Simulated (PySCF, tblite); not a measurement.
# AlH₄PSi: diradical character, part 3 of 4

tblite 0.8.0 and PySCF 2.14.0. Atoms count from 0. Earlier steps stand in the parts before.

### Step 11. Diradical character: CASSCF and SC-NEVPT2/def2-SVP (4,4), geometry of multiplicity 3

Job settings and geometry (Å):

```
{"job": {"kind": "cas", "basis": "def2-SVP", "active": "natural", "max": 8, "thr": 0.006, "orbitals": "average", "conv": 0.003}, "charge": 0, "high_spin_multiplicity": 3}
Si     0.218913     0.540917    -0.564791
P      1.909613    -0.640758     0.363018
Al    -2.001761     0.323482     0.326884
H      2.437108    -1.168466    -0.856883
H      2.854930     0.429597     0.430158
H     -3.155174     1.190708    -0.336359
H     -2.263428    -0.675480     1.537673
```

With the program's defaults for keys left out, this is: CASSCF and SC-NEVPT2/def2-SVP spin states, gas phase.

The log of the run:

```text
start orbitals: natural orbitals of the high-spin HF determinant (converged)
active space: 4 electrons in 4 orbitals, 21 closed; orbitals optimised for multiplicities 3 1
macro   0  E = -873.5627044745  dE =  0.000e+00  |g| = 9.056e-02
macro   1  E = -873.5651060332  dE = -2.402e-03  |g| = 3.062e-02
macro   2  E = -873.5660333490  dE = -9.273e-04  |g| = 1.638e-02
macro   3  E = -873.5665081106  dE = -4.748e-04  |g| = 1.840e-02
macro   4  E = -873.5671276665  dE = -6.196e-04  |g| = 2.415e-02
macro   5  E = -873.5674505837  dE = -3.229e-04  |g| = 1.499e-02
macro   6  E = -873.5678913322  dE = -4.407e-04  |g| = 1.037e-02
macro   7  E = -873.5679988643  dE = -1.075e-04  |g| = 9.283e-03
macro   8  E = -873.5681772011  dE = -1.783e-04  |g| = 8.073e-03
macro   9  E = -873.5683337209  dE = -1.565e-04  |g| = 1.087e-02
macro  10  E = -873.5685050023  dE = -1.713e-04  |g| = 1.249e-02
macro  11  E = -873.5686945548  dE = -1.896e-04  |g| = 1.104e-02
macro  12  E = -873.5687841048  dE = -8.955e-05  |g| = 6.896e-03
macro  13  E = -873.5688417678  dE = -5.766e-05  |g| = 5.177e-03
macro  14  E = -873.5689000422  dE = -5.827e-05  |g| = 7.678e-03
macro  15  E = -873.5689596985  dE = -5.966e-05  |g| = 4.699e-03
macro  16  E = -873.5693068257  dE = -3.471e-04  |g| = 2.325e-02
macro  17  E = -873.5695698495  dE = -2.630e-04  |g| = 4.832e-02
macro  18  E = -873.5701566672  dE = -5.868e-04  |g| = 4.195e-02
macro  19  E = -873.5717289505  dE = -1.572e-03  |g| = 3.402e-02
macro  20  E = -873.5723739111  dE = -6.450e-04  |g| = 1.629e-02
macro  21  E = -873.5727512553  dE = -3.773e-04  |g| = 7.865e-03
macro  22  E = -873.5728105860  dE = -5.933e-05  |g| = 5.763e-03
macro  23  E = -873.5728759334  dE = -6.535e-05  |g| = 3.655e-03
macro  24  E = -873.5728998123  dE = -2.388e-05  |g| = 3.598e-03
macro  25  E = -873.5729245063  dE = -2.469e-05  |g| = 3.235e-03
macro  26  E = -873.5729401460  dE = -1.564e-05  |g| = 2.732e-03
macro  27  E = -873.5729568246  dE = -1.668e-05  |g| = 2.520e-03
macro  28  E = -873.5729703586  dE = -1.353e-05  |g| = 2.473e-03
macro  29  E = -873.5729805457  dE = -1.019e-05  |g| = 2.028e-03
macro  30  E = -873.5729858895  dE = -5.344e-06  |g| = 1.332e-03
CASSCF converged, mean energy = -873.5729858895
2S+1 = 3  root 0  E(CAS) = -873.58343537  E(NEVPT2) = -873.82577454  occupations 1.987 1.001 0.999 0.013
2S+1 = 3  root 1  E(CAS) = -873.34077179  E(NEVPT2) = -873.62867311  occupations 1.871 1.103 0.900 0.126
2S+1 = 1  root 0  E(CAS) = -873.56253641  E(NEVPT2) = -873.79689802  occupations 1.976 1.583 0.419 0.022
2S+1 = 1  root 1  E(CAS) = -873.53430708  E(NEVPT2) = -873.79367842  occupations 1.999 1.020 0.980 0.002
2S+1 = 1  root 2  E(CAS) = -873.51501974  E(NEVPT2) = -873.76186007  occupations 1.947 1.603 0.429 0.021
D(spin-spin) = 0.1630 cm-1, E/D = 0.095
D(spin-orbit) = 0.6912 cm-1, D(total) = 0.8473 cm-1, E/D = 0.025
```

Wall time 3.5 s (1 thread of Arm Neoverse N1, shared host).

In short:

```csv
quantity,value
J (CASSCF),2293 cm⁻¹
J (NEVPT2),3169 cm⁻¹
low less high spin (NEVPT2),18.1 kcal/mol
diradical index y0,0.42
zero-field D,0.847 cm⁻¹
```

### Step 12. Diradical character: PBE00/def2-SVP, geometry of multiplicity 3

Job settings and geometry (Å):

```
{"job": {"kind": "bs", "xc": "PBE00", "basis": "def2-SVP", "rks": true, "grid": 2}, "charge": 0, "high_spin_multiplicity": 3}
Si     0.218913     0.540917    -0.564791
P      1.909613    -0.640758     0.363018
Al    -2.001761     0.323482     0.326884
H      2.437108    -1.168466    -0.856883
H      2.854930     0.429597     0.430158
H     -3.155174     1.190708    -0.336359
H     -2.263428    -0.675480     1.537673
```

Method: PBE00/def2-SVP high-spin, broken-symmetry and restricted single points, gas phase.

The log of the run:

```text
KeyError: "LibXCFunctional: name 'PBE00' not found."
```

Wall time 0.1 s (1 thread of Arm Neoverse N1, shared host).

**What went wrong.** No functional is called PBE00: the name is misspelt. The remedy is to type the name correctly.

### Step 13. Diradical character: CASSCF and SC-NEVPT2/def2-SVP (2,2), geometry of multiplicity 1

Job settings and geometry (Å):

```
{"job": {"kind": "cas", "basis": "def2-SVP", "active": "magnetic"}, "charge": 0, "high_spin_multiplicity": 3}
Si     0.391351     1.846688     0.273064
P      1.439918     0.015640     0.094974
Al    -1.471108     0.220540     0.262585
H      1.024825    -1.339247     0.224457
H      2.789184    -0.119681    -0.320337
H     -2.645000     0.479855    -0.789722
H     -1.528969    -1.103797     1.154678
```

Level: CASSCF and SC-NEVPT2/def2-SVP spin states, gas phase.

The log of the run:

```text
start orbitals: natural orbitals of the high-spin HF determinant (converged)
active space: 2 electrons in 2 orbitals, 22 closed; orbitals optimised for multiplicities 3 1
macro   0  E = -873.5285017485  dE =  0.000e+00  |g| = 1.086e-01
macro   1  E = -873.5307721173  dE = -2.270e-03  |g| = 3.451e-02
macro   2  E = -873.5311420966  dE = -3.700e-04  |g| = 1.398e-02
macro   3  E = -873.5312149710  dE = -7.287e-05  |g| = 6.371e-03
macro   4  E = -873.5312526991  dE = -3.773e-05  |g| = 4.372e-03
macro   5  E = -873.5312736108  dE = -2.091e-05  |g| = 4.506e-03
macro   6  E = -873.5312898475  dE = -1.624e-05  |g| = 3.243e-03
macro   7  E = -873.5312952045  dE = -5.357e-06  |g| = 1.551e-03
macro   8  E = -873.5312965014  dE = -1.297e-06  |g| = 6.252e-04
macro   9  E = -873.5312968115  dE = -3.101e-07  |g| = 3.687e-04
macro  10  E = -873.5312969606  dE = -1.491e-07  |g| = 2.601e-04
macro  11  E = -873.5312970218  dE = -6.123e-08  |g| = 1.799e-04
CASSCF converged, mean energy = -873.5312970218
2S+1 = 3  root 0  E(CAS) = -873.49599681  E(NEVPT2) = -873.75927930  occupations 1.000 1.000
2S+1 = 1  root 0  E(CAS) = -873.56659723  E(NEVPT2) = -873.84007527  occupations 1.971 0.029
2S+1 = 1  root 1  E(CAS) = -873.43166573  E(NEVPT2) = -873.72737097  occupations 1.068 0.932
2S+1 = 1  root 2  E(CAS) = -873.29521777  E(NEVPT2) = -873.58550605  occupations 1.972 0.028
D(spin-spin) = 0.1277 cm-1, E/D = 0.298
D(spin-orbit) = -0.0419 cm-1, D(total) = -0.1000 cm-1, E/D = 0.252
```

It took 2.9 s on 1 thread of Arm Neoverse N1, shared host.

From this job:

```csv
quantity,value
low less high spin (NEVPT2),-50.7 kcal/mol
diradical index y0,0.03
zero-field D,-0.100 cm⁻¹
```

### Step 14. Diradical character: CASSCF and SC-NEVPT2/def2-SVP (4,4), geometry of multiplicity 1

The job, as its differences from that of step 13:

```diff
@@ -1,2 +1,2 @@
-{"job": {"kind": "cas", "basis": "def2-SVP", "active": "magnetic"}, "charge": 0, "high_spin_multiplicity": 3}
+{"job": {"kind": "cas", "basis": "def2-SVP", "active": "natural", "max": 8, "thr": 0.006, "orbitals": "average"}, "charge": 0, "high_spin_multiplicity": 3}
 Si     0.391351     1.846688     0.273064
```

Level: CASSCF and SC-NEVPT2/def2-SVP spin states, gas phase.

The log of the run:

```text
start orbitals: natural orbitals of the high-spin HF determinant (converged)
active space: 4 electrons in 4 orbitals, 21 closed; orbitals optimised for multiplicities 3 1
macro   0  E = -873.5377388830  dE =  0.000e+00  |g| = 9.830e-02
macro   1  E = -873.5403646352  dE = -2.626e-03  |g| = 3.011e-02
macro   2  E = -873.5417769764  dE = -1.412e-03  |g| = 3.008e-02
macro   3  E = -873.5424209072  dE = -6.439e-04  |g| = 2.999e-02
macro   4  E = -873.5429366349  dE = -5.157e-04  |g| = 1.598e-02
macro   5  E = -873.5431328520  dE = -1.962e-04  |g| = 9.726e-03
macro   6  E = -873.5432260283  dE = -9.318e-05  |g| = 7.476e-03
macro   7  E = -873.5432676634  dE = -4.164e-05  |g| = 4.586e-03
macro   8  E = -873.5432942589  dE = -2.660e-05  |g| = 3.452e-03
macro   9  E = -873.5433110410  dE = -1.678e-05  |g| = 3.293e-03
macro  10  E = -873.5433217130  dE = -1.067e-05  |g| = 2.290e-03
macro  11  E = -873.5433269386  dE = -5.226e-06  |g| = 1.363e-03
macro  12  E = -873.5433297995  dE = -2.861e-06  |g| = 1.212e-03
macro  13  E = -873.5433316679  dE = -1.868e-06  |g| = 1.125e-03
macro  14  E = -873.5433330569  dE = -1.389e-06  |g| = 8.182e-04
macro  15  E = -873.5433337144  dE = -6.575e-07  |g| = 3.798e-04
macro  16  E = -873.5433347465  dE = -1.032e-06  |g| = 5.945e-04
macro  17  E = -873.5433351448  dE = -3.983e-07  |g| = 6.232e-04
macro  18  E = -873.5433358196  dE = -6.748e-07  |g| = 3.695e-04
macro  19  E = -873.5433361058  dE = -2.862e-07  |g| = 2.242e-04
macro  20  E = -873.5433363210  dE = -2.152e-07  |g| = 2.616e-04
macro  21  E = -873.5433364571  dE = -1.361e-07  |g| = 2.477e-04
macro  22  E = -873.5433365794  dE = -1.222e-07  |g| = 1.803e-04
macro  23  E = -873.5433366780  dE = -9.861e-08  |g| = 1.699e-04
CASSCF converged, mean energy = -873.5433366780
2S+1 = 3  root 0  E(CAS) = -873.50443338  E(NEVPT2) = -873.76090157  occupations 1.981 1.003 0.997 0.019
2S+1 = 3  root 1  E(CAS) = -873.40962773  E(NEVPT2) = -873.69520673  occupations 1.937 1.036 0.974 0.054
2S+1 = 1  root 0  E(CAS) = -873.58223998  E(NEVPT2) = -873.84052293  occupations 1.978 1.956 0.048 0.017
2S+1 = 1  root 1  E(CAS) = -873.45238121  E(NEVPT2) = -873.73223585  occupations 1.987 1.010 0.992 0.011
2S+1 = 1  root 2  E(CAS) = -873.34096767  E(NEVPT2) = -873.61280496  occupations 1.878 1.687 0.396 0.039
D(spin-spin) = 0.1145 cm-1, E/D = 0.204
D(spin-orbit) = -0.0498 cm-1, D(total) = -0.0732 cm-1, E/D = 0.327
```

Run time: 2.1 s. Hardware: 1 thread of Arm Neoverse N1, shared host.

In short:

```csv
quantity,value
low less high spin (NEVPT2),-50.0 kcal/mol
diradical index y0,0.05
zero-field D,-0.073 cm⁻¹
```

### Step 15. Diradical character: HF/def2-SVP, geometry of multiplicity 1

Job settings and geometry (Å):

```
{"job": {"kind": "bs", "xc": "HF", "basis": "def2-SVP", "rks": true, "grid": 1}, "charge": 0, "high_spin_multiplicity": 3}
Si     0.391351     1.846688     0.273064
P      1.439918     0.015640     0.094974
Al    -1.471108     0.220540     0.262585
H      1.024825    -1.339247     0.224457
H      2.789184    -0.119681    -0.320337
H     -2.645000     0.479855    -0.789722
H     -1.528969    -1.103797     1.154678
```

Method: HF/def2-SVP high-spin, broken-symmetry and restricted single points, gas phase.

The log of the run:

```text
high-spin state, multiplicity 3
final grid: 57232 points
cycle   1  E = -873.4468675526  dE = -9.643e-03  |g| = 1.772e-01  |ddm| = 1.881e+00
cycle   2  E = -873.4900313133  dE = -4.316e-02  |g| = 6.085e-02  |ddm| = 3.792e-01
cycle   3  E = -873.4983566451  dE = -8.325e-03  |g| = 2.720e-02  |ddm| = 1.941e-01
cycle   4  E = -873.5006897319  dE = -2.333e-03  |g| = 1.583e-02  |ddm| = 9.730e-02
cycle   5  E = -873.5020176838  dE = -1.328e-03  |g| = 1.070e-02  |ddm| = 8.083e-02
cycle   6  E = -873.5029985340  dE = -9.809e-04  |g| = 6.768e-03  |ddm| = 8.846e-02
cycle   7  E = -873.5034052280  dE = -4.067e-04  |g| = 4.664e-03  |ddm| = 5.533e-02
cycle   8  E = -873.5036678639  dE = -2.626e-04  |g| = 2.618e-03  |ddm| = 5.763e-02
cycle   9  E = -873.5037540327  dE = -8.617e-05  |g| = 1.223e-03  |ddm| = 3.952e-02
cycle  10  E = -873.5037695082  dE = -1.548e-05  |g| = 6.113e-04  |ddm| = 1.562e-02
cycle  11  E = -873.5037728375  dE = -3.329e-06  |g| = 3.722e-04  |ddm| = 6.592e-03
cycle  12  E = -873.5037741737  dE = -1.336e-06  |g| = 2.606e-04  |ddm| = 3.078e-03
cycle  13  E = -873.5037749181  dE = -7.444e-07  |g| = 1.729e-04  |ddm| = 2.638e-03
cycle  14  E = -873.5037753293  dE = -4.112e-07  |g| = 9.275e-05  |ddm| = 2.397e-03
cycle  15  E = -873.5037754239  dE = -9.461e-08  |g| = 4.690e-05  |ddm| = 1.302e-03
cycle  16  E = -873.5037754424  dE = -1.852e-08  |g| = 1.992e-05  |ddm| = 6.844e-04
cycle  17  E = -873.5037754447  dE = -2.258e-09  |g| = 9.514e-06  |ddm| = 2.394e-04
converged SCF energy = -873.5037754447

broken-symmetry state, M_S = 0, start: spins of the second site flipped
final grid: 29064 points
cycle   1  E = -873.5262977171  dE = -4.583e-02  |g| = 6.577e-02  |ddm| = 3.784e-01
cycle   2  E = -873.5432341852  dE = -1.694e-02  |g| = 4.217e-02  |ddm| = 2.123e-01
cycle   3  E = -873.5553212932  dE = -1.209e-02  |g| = 2.525e-02  |ddm| = 2.541e-01
cycle   4  E = -873.5600128532  dE = -4.692e-03  |g| = 1.524e-02  |ddm| = 1.638e-01
cycle   5  E = -873.5625180545  dE = -2.505e-03  |g| = 9.162e-03  |ddm| = 1.605e-01
cycle   6  E = -873.5632817641  dE = -7.637e-04  |g| = 6.449e-03  |ddm| = 8.399e-02
cycle   7  E = -873.5637293722  dE = -4.476e-04  |g| = 4.503e-03  |ddm| = 7.283e-02
cycle   8  E = -873.5640342747  dE = -3.049e-04  |g| = 3.079e-03  |ddm| = 7.662e-02
cycle   9  E = -873.5641677444  dE = -1.335e-04  |g| = 2.034e-03  |ddm| = 5.358e-02
cycle  10  E = -873.5642330482  dE = -6.530e-05  |g| = 1.244e-03  |ddm| = 4.425e-02
cycle  11  E = -873.5642541249  dE = -2.108e-05  |g| = 6.682e-04  |ddm| = 2.815e-02
cycle  12  E = -873.5642580444  dE = -3.919e-06  |g| = 3.531e-04  |ddm| = 8.255e-03
cycle  13  E = -873.5642591591  dE = -1.115e-06  |g| = 1.884e-04  |ddm| = 3.297e-03
cycle  14  E = -873.5642594282  dE = -2.691e-07  |g| = 1.370e-04  |ddm| = 1.432e-03
cycle  15  E = -873.5642595877  dE = -1.595e-07  |g| = 9.955e-05  |ddm| = 9.506e-04
cycle  16  E = -873.5642597113  dE = -1.236e-07  |g| = 5.723e-05  |ddm| = 1.241e-03
cycle  17  E = -873.5642597595  dE = -4.827e-08  |g| = 2.778e-05  |ddm| = 8.439e-04
cycle  18  E = -873.5642597690  dE = -9.416e-09  |g| = 1.251e-05  |ddm| = 4.971e-04
converged SCF energy = -873.5642597690

<S^2> high spin = 2.0314, broken symmetry = 0.0000
E(HS) - E(BS) = 13274.77 cm-1
J_noodleman = -13274.77 cm-1
J_unprojected = -6637.39 cm-1
J_yamaguchi = -6534.81 cm-1

restricted closed-shell singlet
final grid: 29064 points
cycle   1  E = -873.5627251293  dE = -7.902e-03  |g| = 3.773e-02  |ddm| = 2.905e-01
cycle   2  E = -873.5638064114  dE = -1.081e-03  |g| = 1.821e-02  |ddm| = 1.174e-01
cycle   3  E = -873.5640739071  dE = -2.675e-04  |g| = 8.577e-03  |ddm| = 4.168e-02
cycle   4  E = -873.5642342496  dE = -1.603e-04  |g| = 2.978e-03  |ddm| = 4.840e-02
cycle   5  E = -873.5642547205  dE = -2.047e-05  |g| = 1.280e-03  |ddm| = 1.523e-02
cycle   6  E = -873.5642589667  dE = -4.246e-06  |g| = 4.860e-04  |ddm| = 7.185e-03
cycle   7  E = -873.5642597039  dE = -7.372e-07  |g| = 1.483e-04  |ddm| = 3.334e-03
cycle   8  E = -873.5642597644  dE = -6.058e-08  |g| = 5.009e-05  |ddm| = 9.486e-04
cycle   9  E = -873.5642597695  dE = -5.082e-09  |g| = 1.655e-05  |ddm| = 2.625e-04
converged SCF energy = -873.5642597695
```

It took 1.8 s on 1 thread of Arm Neoverse N1, shared host.

The broken-symmetry state collapsed to a closed shell, so its J has no meaning.

From this job:

```csv
quantity,value
closed shell less high spin,-38.0 kcal/mol
```

### Step 16. Diradical character: TPSSh/def2-SVP, geometry of multiplicity 1

The job, as its differences from that of step 15:

```diff
@@ -1,2 +1,2 @@
-{"job": {"kind": "bs", "xc": "HF", "basis": "def2-SVP", "rks": true, "grid": 1}, "charge": 0, "high_spin_multiplicity": 3}
+{"job": {"kind": "bs", "xc": "TPSSh", "basis": "def2-SVP", "rks": true, "grid": 2}, "charge": 0, "high_spin_multiplicity": 3}
 Si     0.391351     1.846688     0.273064
```

Method: TPSSh/def2-SVP high-spin, broken-symmetry and restricted single points, gas phase.

The log of the run:

```text
high-spin state, multiplicity 3
final grid: 57232 points
cycle   1  E = -875.3168356001  dE = -1.639e-02  |g| = 3.151e-02  |ddm| = 3.335e-01
cycle   2  E = -875.3173541065  dE = -5.185e-04  |g| = 3.024e-02  |ddm| = 1.349e-01
cycle   3  E = -875.3182714780  dE = -9.174e-04  |g| = 7.519e-03  |ddm| = 6.355e-02
cycle   4  E = -875.3183810764  dE = -1.096e-04  |g| = 4.533e-03  |ddm| = 3.352e-02
cycle   5  E = -875.3184412808  dE = -6.020e-05  |g| = 3.021e-03  |ddm| = 2.279e-02
cycle   6  E = -875.3184771160  dE = -3.584e-05  |g| = 8.300e-04  |ddm| = 2.866e-02
cycle   7  E = -875.3184800225  dE = -2.906e-06  |g| = 6.471e-04  |ddm| = 7.343e-03
cycle   8  E = -875.3184809180  dE = -8.955e-07  |g| = 2.560e-04  |ddm| = 3.692e-03
cycle   9  E = -875.3184810715  dE = -1.535e-07  |g| = 5.954e-05  |ddm| = 1.806e-03
cycle  10  E = -875.3184810827  dE = -1.130e-08  |g| = 2.822e-05  |ddm| = 3.734e-04
cycle  11  E = -875.3184810848  dE = -2.068e-09  |g| = 1.317e-05  |ddm| = 1.561e-04
converged SCF energy = -875.3184810848

broken-symmetry state, M_S = 0, start: spins of the second site flipped
final grid: 57232 points
cycle   1  E = -875.3822520759  dE = -7.436e-02  |g| = 5.813e-02  |ddm| = 8.867e-01
cycle   2  E = -875.3861429146  dE = -3.891e-03  |g| = 6.155e-02  |ddm| = 2.470e-01
cycle   3  E = -875.3893910571  dE = -3.248e-03  |g| = 3.275e-02  |ddm| = 1.503e-01
cycle   4  E = -875.3909867345  dE = -1.596e-03  |g| = 1.138e-02  |ddm| = 8.631e-02
cycle   5  E = -875.3917068717  dE = -7.201e-04  |g| = 6.369e-03  |ddm| = 8.685e-02
cycle   6  E = -875.3919105747  dE = -2.037e-04  |g| = 3.136e-03  |ddm| = 5.601e-02
cycle   7  E = -875.3919381981  dE = -2.762e-05  |g| = 1.025e-03  |ddm| = 2.057e-02
cycle   8  E = -875.3919405931  dE = -2.395e-06  |g| = 5.015e-04  |ddm| = 4.739e-03
cycle   9  E = -875.3919411383  dE = -5.452e-07  |g| = 1.946e-04  |ddm| = 2.174e-03
cycle  10  E = -875.3919412281  dE = -8.981e-08  |g| = 5.108e-05  |ddm| = 8.583e-04
cycle  11  E = -875.3919412367  dE = -8.610e-09  |g| = 1.488e-05  |ddm| = 3.030e-04
converged SCF energy = -875.3919412367

<S^2> high spin = 2.0117, broken symmetry = 0.0000
E(HS) - E(BS) = 16122.64 cm-1
J_noodleman = -16122.64 cm-1
J_unprojected = -8061.32 cm-1
J_yamaguchi = -8014.41 cm-1

restricted closed-shell singlet
final grid: 57232 points
cycle   1  E = -875.3839862986  dE =  1.423e-03  |g| = 1.292e-01  |ddm| = 4.753e-01
cycle   2  E = -875.3492372708  dE =  3.475e-02  |g| = 3.003e-01  |ddm| = 7.107e-01
cycle   3  E = -875.3917514809  dE = -4.251e-02  |g| = 1.941e-02  |ddm| = 5.040e-01
cycle   4  E = -875.3919290901  dE = -1.776e-04  |g| = 5.174e-03  |ddm| = 4.587e-02
cycle   5  E = -875.3919404552  dE = -1.137e-05  |g| = 1.269e-03  |ddm| = 1.064e-02
cycle   6  E = -875.3919412051  dE = -7.499e-07  |g| = 2.454e-04  |ddm| = 3.288e-03
cycle   7  E = -875.3919412344  dE = -2.931e-08  |g| = 7.702e-05  |ddm| = 6.970e-04
cycle   8  E = -875.3919412372  dE = -2.802e-09  |g| = 1.195e-05  |ddm| = 1.589e-04
converged SCF energy = -875.3919412372
```

Wall time 20 s (1 thread of Arm Neoverse N1, shared host).

The broken-symmetry state collapsed to a closed shell, so its J has no meaning.

From this job:

```csv
quantity,value
closed shell less high spin,-46.1 kcal/mol
```

### Step 17. Diradical character: M06-2X/def2-SVP, geometry of multiplicity 1

The job, as its differences from that of step 16:

```diff
@@ -1,2 +1,2 @@
-{"job": {"kind": "bs", "xc": "TPSSh", "basis": "def2-SVP", "rks": true, "grid": 2}, "charge": 0, "high_spin_multiplicity": 3}
+{"job": {"kind": "bs", "xc": "M06-2X", "basis": "def2-SVP", "rks": true, "grid": 2}, "charge": 0, "high_spin_multiplicity": 3}
 Si     0.391351     1.846688     0.273064
```

With the program's defaults for keys left out, this is: M06-2X/def2-SVP high-spin, broken-symmetry and restricted single points, gas phase.

The log of the run:

```text
high-spin state, multiplicity 3
final grid: 57232 points
cycle   1  E = -875.1943957721  dE = -1.350e-02  |g| = 2.947e-02  |ddm| = 2.786e-01
cycle   2  E = -875.1957196130  dE = -1.324e-03  |g| = 1.822e-02  |ddm| = 8.934e-02
cycle   3  E = -875.1961901204  dE = -4.705e-04  |g| = 7.351e-03  |ddm| = 4.186e-02
cycle   4  E = -875.1965492960  dE = -3.592e-04  |g| = 4.474e-03  |ddm| = 4.975e-02
cycle   5  E = -875.1967216813  dE = -1.724e-04  |g| = 3.028e-03  |ddm| = 3.868e-02
cycle   6  E = -875.1968251773  dE = -1.035e-04  |g| = 1.655e-03  |ddm| = 3.550e-02
cycle   7  E = -875.1968653506  dE = -4.017e-05  |g| = 6.445e-04  |ddm| = 2.928e-02
cycle   8  E = -875.1968714184  dE = -6.068e-06  |g| = 3.269e-04  |ddm| = 9.940e-03
cycle   9  E = -875.1968730599  dE = -1.641e-06  |g| = 1.922e-04  |ddm| = 5.170e-03
cycle  10  E = -875.1968735487  dE = -4.888e-07  |g| = 9.922e-05  |ddm| = 2.518e-03
cycle  11  E = -875.1968736406  dE = -9.192e-08  |g| = 5.717e-05  |ddm| = 9.997e-04
cycle  12  E = -875.1968736634  dE = -2.279e-08  |g| = 1.816e-05  |ddm| = 6.111e-04
cycle  13  E = -875.1968736656  dE = -2.204e-09  |g| = 9.054e-06  |ddm| = 1.703e-04
converged SCF energy = -875.1968736656

broken-symmetry state, M_S = 0, start: spins of the second site flipped
final grid: 57232 points
cycle   1  E = -875.2438371736  dE = -5.884e-02  |g| = 5.797e-02  |ddm| = 5.696e-01
cycle   2  E = -875.2619014322  dE = -1.806e-02  |g| = 3.397e-02  |ddm| = 2.793e-01
cycle   3  E = -875.2698815422  dE = -7.980e-03  |g| = 2.691e-02  |ddm| = 2.018e-01
cycle   4  E = -875.2737049111  dE = -3.823e-03  |g| = 1.425e-02  |ddm| = 1.570e-01
cycle   5  E = -875.2750317108  dE = -1.327e-03  |g| = 6.354e-03  |ddm| = 1.118e-01
cycle   6  E = -875.2752629351  dE = -2.312e-04  |g| = 2.738e-03  |ddm| = 5.022e-02
cycle   7  E = -875.2752979537  dE = -3.502e-05  |g| = 1.181e-03  |ddm| = 1.811e-02
cycle   8  E = -875.2753049186  dE = -6.965e-06  |g| = 6.015e-04  |ddm| = 6.497e-03
cycle   9  E = -875.2753070358  dE = -2.117e-06  |g| = 2.741e-04  |ddm| = 3.642e-03
cycle  10  E = -875.2753074383  dE = -4.025e-07  |g| = 1.270e-04  |ddm| = 1.510e-03
cycle  11  E = -875.2753075325  dE = -9.413e-08  |g| = 5.062e-05  |ddm| = 8.242e-04
cycle  12  E = -875.2753075456  dE = -1.319e-08  |g| = 2.178e-05  |ddm| = 2.918e-04
cycle  13  E = -875.2753075484  dE = -2.779e-09  |g| = 1.145e-05  |ddm| = 1.663e-04
converged SCF energy = -875.2753075484

<S^2> high spin = 2.0086, broken symmetry = 0.0000
E(HS) - E(BS) = 17214.25 cm-1
J_noodleman = -17214.25 cm-1
J_unprojected = -8607.12 cm-1
J_yamaguchi = -8570.19 cm-1

restricted closed-shell singlet
final grid: 57232 points
cycle   1  E = -875.2727979829  dE = -4.298e-03  |g| = 7.304e-02  |ddm| = 3.435e-01
cycle   2  E = -875.2719122220  dE =  8.858e-04  |g| = 8.770e-02  |ddm| = 2.762e-01
cycle   3  E = -875.2752687462  dE = -3.357e-03  |g| = 5.631e-03  |ddm| = 1.531e-01
cycle   4  E = -875.2752967448  dE = -2.800e-05  |g| = 2.325e-03  |ddm| = 1.526e-02
cycle   5  E = -875.2753057884  dE = -9.044e-06  |g| = 9.018e-04  |ddm| = 9.687e-03
cycle   6  E = -875.2753074262  dE = -1.638e-06  |g| = 2.278e-04  |ddm| = 4.933e-03
cycle   7  E = -875.2753075397  dE = -1.136e-07  |g| = 8.739e-05  |ddm| = 1.355e-03
cycle   8  E = -875.2753075479  dE = -8.165e-09  |g| = 2.674e-05  |ddm| = 3.295e-04
converged SCF energy = -875.2753075479
```

Wall time 21 s (1 thread of Arm Neoverse N1, shared host).

The broken-symmetry state collapsed to a closed shell, so its J has no meaning.

In short:

```csv
quantity,value
closed shell less high spin,-49.2 kcal/mol
```

[end of part 3 of 4]
